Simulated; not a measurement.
# Molecular dynamics of FH3SSi

Input:

```yaml
crystal:
  periodic: [false, false, false]
  atoms:
    - { symbol: Si, position_ang: [-0.6183, -0.0689, -0.1925] }
    - { symbol: F, position_ang: [0.8246, 0.5487, 1.0485] }
    - { symbol: S, position_ang: [0.9363, -0.8128, -1.2984] }
    - { symbol: H, position_ang: [1.4834, 0.01, 0.1952] }
    - { symbol: H, position_ang: [-1.2408, 1.2075, -0.4797] }
    - { symbol: H, position_ang: [-1.3852, -0.8844, 0.7269] }
magnetization:
  spin_polarized: true
basis:
  gaussian: { orbitals: cc-pVDZ }
hamiltonian:
  xc: pbe
md:
  timestep: 0.5
  n_steps: 150
  ensemble: nve
  temperature: 1000.0
  initial_velocities: maxwell_boltzmann
  seed: 776356
```

Run as:

```bash
$ dft run input.yaml --threads 1 --pin off --max-ram 2048MiB --backend cpu --events-out ev --progress --plain --runs-dir out
```

It starts from a rough guess of a transition structure, not a stationary point.

Output, in part (one step line in 3, the closing report, with atoms numbered from 0):

```
md step     0: t =     0.00 fs  T =  1000.0 K  F+E_penalty+E_count = -21467.52922109 eV  E_kin = 0.517040 eV  conserved = -21467.01218110 eV  (27 SCF iters)
md step     3: t =     1.50 fs  T =   994.4 K  F+E_penalty+E_count = -21467.52629153 eV  E_kin = 0.514152 eV  conserved = -21467.01213949 eV  (29 SCF iters)
md step     6: t =     3.00 fs  T =   977.8 K  F+E_penalty+E_count = -21467.51784781 eV  E_kin = 0.505585 eV  conserved = -21467.01226312 eV  (29 SCF iters)
md step     9: t =     4.50 fs  T =   925.5 K  F+E_penalty+E_count = -21467.49068753 eV  E_kin = 0.478513 eV  conserved = -21467.01217492 eV  (29 SCF iters)
md step    12: t =     6.00 fs  T =   861.9 K  F+E_penalty+E_count = -21467.45747968 eV  E_kin = 0.445627 eV  conserved = -21467.01185240 eV  (30 SCF iters)
md step    15: t =     7.50 fs  T =   866.8 K  F+E_penalty+E_count = -21467.45978239 eV  E_kin = 0.448144 eV  conserved = -21467.01163791 eV  (28 SCF iters)
md step    18: t =     9.00 fs  T =   997.1 K  F+E_penalty+E_count = -21467.52721445 eV  E_kin = 0.515518 eV  conserved = -21467.01169606 eV  (29 SCF iters)
md step    21: t =    10.50 fs  T =  1242.4 K  F+E_penalty+E_count = -21467.65448819 eV  E_kin = 0.642352 eV  conserved = -21467.01213603 eV  (27 SCF iters)
md step    24: t =    12.00 fs  T =  1500.5 K  F+E_penalty+E_count = -21467.78917950 eV  E_kin = 0.775803 eV  conserved = -21467.01337697 eV  (26 SCF iters)
md step    27: t =    13.50 fs  T =  1539.0 K  F+E_penalty+E_count = -21467.80986601 eV  E_kin = 0.795706 eV  conserved = -21467.01416003 eV  (25 SCF iters)
md step    30: t =    15.00 fs  T =  1458.1 K  F+E_penalty+E_count = -21467.76375229 eV  E_kin = 0.753898 eV  conserved = -21467.00985386 eV  (26 SCF iters)
md step    33: t =    16.50 fs  T =  2116.2 K  F+E_penalty+E_count = -21468.10744710 eV  E_kin = 1.094184 eV  conserved = -21467.01326309 eV  (25 SCF iters)
md step    36: t =    18.00 fs  T =  2851.0 K  F+E_penalty+E_count = -21468.49045281 eV  E_kin = 1.474056 eV  conserved = -21467.01639706 eV  (25 SCF iters)
md step    39: t =    19.50 fs  T =  2831.5 K  F+E_penalty+E_count = -21468.47810048 eV  E_kin = 1.463981 eV  conserved = -21467.01411898 eV  (26 SCF iters)
md step    42: t =    21.00 fs  T =  2462.5 K  F+E_penalty+E_count = -21468.28543536 eV  E_kin = 1.273205 eV  conserved = -21467.01223022 eV  (27 SCF iters)
md step    45: t =    22.50 fs  T =  2236.2 K  F+E_penalty+E_count = -21468.16774327 eV  E_kin = 1.156230 eV  conserved = -21467.01151323 eV  (28 SCF iters)
md step    48: t =    24.00 fs  T =  2359.5 K  F+E_penalty+E_count = -21468.23182492 eV  E_kin = 1.219933 eV  conserved = -21467.01189147 eV  (26 SCF iters)
md step    51: t =    25.50 fs  T =  2724.8 K  F+E_penalty+E_count = -21468.42257020 eV  E_kin = 1.408845 eV  conserved = -21467.01372499 eV  (26 SCF iters)
md step    54: t =    27.00 fs  T =  2863.6 K  F+E_penalty+E_count = -21468.49661443 eV  E_kin = 1.480620 eV  conserved = -21467.01599455 eV  (24 SCF iters)
md step    57: t =    28.50 fs  T =  2401.0 K  F+E_penalty+E_count = -21468.25337804 eV  E_kin = 1.241390 eV  conserved = -21467.01198816 eV  (24 SCF iters)
md step    60: t =    30.00 fs  T =  2236.7 K  F+E_penalty+E_count = -21468.16726837 eV  E_kin = 1.156481 eV  conserved = -21467.01078736 eV  (25 SCF iters)
md step    63: t =    31.50 fs  T =  2595.3 K  F+E_penalty+E_count = -21468.35709309 eV  E_kin = 1.341864 eV  conserved = -21467.01522914 eV  (26 SCF iters)
md step    66: t =    33.00 fs  T =  2567.3 K  F+E_penalty+E_count = -21468.34071879 eV  E_kin = 1.327378 eV  conserved = -21467.01334076 eV  (26 SCF iters)
md step    69: t =    34.50 fs  T =  2372.5 K  F+E_penalty+E_count = -21468.23886836 eV  E_kin = 1.226693 eV  conserved = -21467.01217575 eV  (27 SCF iters)
md step    72: t =    36.00 fs  T =  2313.5 K  F+E_penalty+E_count = -21468.20811339 eV  E_kin = 1.196184 eV  conserved = -21467.01192954 eV  (26 SCF iters)
md step    75: t =    37.50 fs  T =  2461.5 K  F+E_penalty+E_count = -21468.28470257 eV  E_kin = 1.272686 eV  conserved = -21467.01201621 eV  (27 SCF iters)
md step    78: t =    39.00 fs  T =  2752.0 K  F+E_penalty+E_count = -21468.43649097 eV  E_kin = 1.422888 eV  conserved = -21467.01360317 eV  (27 SCF iters)
md step    81: t =    40.50 fs  T =  2797.2 K  F+E_penalty+E_count = -21468.46165968 eV  E_kin = 1.446271 eV  conserved = -21467.01538844 eV  (27 SCF iters)
md step    84: t =    42.00 fs  T =  2419.4 K  F+E_penalty+E_count = -21468.26162902 eV  E_kin = 1.250926 eV  conserved = -21467.01070327 eV  (27 SCF iters)
md step    87: t =    43.50 fs  T =  2574.8 K  F+E_penalty+E_count = -21468.34415176 eV  E_kin = 1.331289 eV  conserved = -21467.01286249 eV  (27 SCF iters)
md step    90: t =    45.00 fs  T =  2875.8 K  F+E_penalty+E_count = -21468.50303894 eV  E_kin = 1.486890 eV  conserved = -21467.01614847 eV  (26 SCF iters)
md step    93: t =    46.50 fs  T =  2517.0 K  F+E_penalty+E_count = -21468.31467744 eV  E_kin = 1.301384 eV  conserved = -21467.01329320 eV  (27 SCF iters)
md step    96: t =    48.00 fs  T =  2025.2 K  F+E_penalty+E_count = -21468.05841849 eV  E_kin = 1.047095 eV  conserved = -21467.01132332 eV  (27 SCF iters)
md step    99: t =    49.50 fs  T =  1895.5 K  F+E_penalty+E_count = -21467.99152924 eV  E_kin = 0.980052 eV  conserved = -21467.01147686 eV  (28 SCF iters)
md step   102: t =    51.00 fs  T =  2116.2 K  F+E_penalty+E_count = -21468.10653994 eV  E_kin = 1.094170 eV  conserved = -21467.01237019 eV  (27 SCF iters)
md step   105: t =    52.50 fs  T =  2437.8 K  F+E_penalty+E_count = -21468.27409210 eV  E_kin = 1.260427 eV  conserved = -21467.01366466 eV  (27 SCF iters)
md step   108: t =    54.00 fs  T =  2505.2 K  F+E_penalty+E_count = -21468.31043640 eV  E_kin = 1.295278 eV  conserved = -21467.01515809 eV  (26 SCF iters)
md step   111: t =    55.50 fs  T =  2135.2 K  F+E_penalty+E_count = -21468.11514703 eV  E_kin = 1.103989 eV  conserved = -21467.01115786 eV  (25 SCF iters)
md step   114: t =    57.00 fs  T =  2233.1 K  F+E_penalty+E_count = -21468.16517691 eV  E_kin = 1.154583 eV  conserved = -21467.01059362 eV  (26 SCF iters)
md step   117: t =    58.50 fs  T =  2882.0 K  F+E_penalty+E_count = -21468.50542521 eV  E_kin = 1.490110 eV  conserved = -21467.01531493 eV  (25 SCF iters)
md step   120: t =    60.00 fs  T =  3055.1 K  F+E_penalty+E_count = -21468.59376163 eV  E_kin = 1.579589 eV  conserved = -21467.01417267 eV  (26 SCF iters)
md step   123: t =    61.50 fs  T =  2825.9 K  F+E_penalty+E_count = -21468.47379231 eV  E_kin = 1.461118 eV  conserved = -21467.01267480 eV  (26 SCF iters)
md step   126: t =    63.00 fs  T =  2593.9 K  F+E_penalty+E_count = -21468.35279677 eV  E_kin = 1.341142 eV  conserved = -21467.01165476 eV  (27 SCF iters)
md step   129: t =    64.50 fs  T =  2644.2 K  F+E_penalty+E_count = -21468.37888298 eV  E_kin = 1.367136 eV  conserved = -21467.01174669 eV  (27 SCF iters)
md step   132: t =    66.00 fs  T =  2943.0 K  F+E_penalty+E_count = -21468.53537268 eV  E_kin = 1.521649 eV  conserved = -21467.01372399 eV  (26 SCF iters)
md step   135: t =    67.50 fs  T =  3000.9 K  F+E_penalty+E_count = -21468.56753987 eV  E_kin = 1.551596 eV  conserved = -21467.01594418 eV  (25 SCF iters)
md step   138: t =    69.00 fs  T =  2388.4 K  F+E_penalty+E_count = -21468.24785246 eV  E_kin = 1.234882 eV  conserved = -21467.01297003 eV  (26 SCF iters)
md step   141: t =    70.50 fs  T =  1848.9 K  F+E_penalty+E_count = -21467.96588314 eV  E_kin = 0.955975 eV  conserved = -21467.00990830 eV  (26 SCF iters)
md step   144: t =    72.00 fs  T =  1932.4 K  F+E_penalty+E_count = -21468.01385538 eV  E_kin = 0.999109 eV  conserved = -21467.01474617 eV  (26 SCF iters)
md step   147: t =    73.50 fs  T =  1747.0 K  F+E_penalty+E_count = -21467.91705287 eV  E_kin = 0.903254 eV  conserved = -21467.01379847 eV  (28 SCF iters)
md step   150: t =    75.00 fs  T =  1336.1 K  F+E_penalty+E_count = -21467.70284424 eV  E_kin = 0.690839 eV  conserved = -21467.01200479 eV  (28 SCF iters)
Total energy: -21467.70287370 eV, -788.9235292769 hartree
Atom 0 at    -0.145487     0.025050     0.048652 Å, force    -1.718330    -1.832783    -3.613030 eV/Å
Atom 1 at     0.144006     0.735569     1.406099 Å, force     1.918664     1.574840     3.808331 eV/Å
Atom 2 at     0.898900    -1.010887    -1.617896 Å, force     0.807929     0.630848    -0.976898 eV/Å
Atom 3 at     1.161775     0.138021    -2.606975 Å, force    -0.582594    -1.718701     2.120983 eV/Å
Atom 4 at    -0.114530     1.126182    -0.878324 Å, force    -0.959177     1.402809    -0.372205 eV/Å
Atom 5 at    -1.346289    -0.770507     0.630564 Å, force     0.533508    -0.057014    -0.967181 eV/Å
Dipole moment:    -0.050076     0.070926    -0.128234 e Å
```

All steps were run. The conserved energy stayed within 0.7 meV per atom of its start (net change 0.029 meV per atom), so the integration is sound. The system heated up, since it started high on the potential surface and ran downhill. A run of 0.075 ps of so small a system gives no equilibrium averages. The orbitals stay closed-shell, which can raise the energy where a bond breaks towards radicals; this wasn't checked here.

The step under study would form F2–H4 and break Si1–F2, S3–H4. These pairs go: F2–H4 1.21 → 4.18 Å, Si1–F2 2.00 → 1.56 Å, S3–H4 1.79 → 1.54 Å. In the last frame they stand as before the step (other bonds may differ from the relaxed reactants and products). It ends as one piece, FH3SSi. Pairs count as bonded within 1.25 times the sum of covalent radii (0.12 Å more for H–H).

Last frame:

```xyz
6
Properties=species:S:1:pos:R:3
Si -0.145 0.025 0.049
F 0.144 0.736 1.406
S 0.899 -1.011 -1.618
H 1.162 0.138 -2.607
H -0.115 1.126 -0.878
H -1.346 -0.770 0.631
```

Time of the run: 5.3 min on 1 thread of Arm Neoverse V2, with other jobs on the host, peak memory 0.12 GiB.
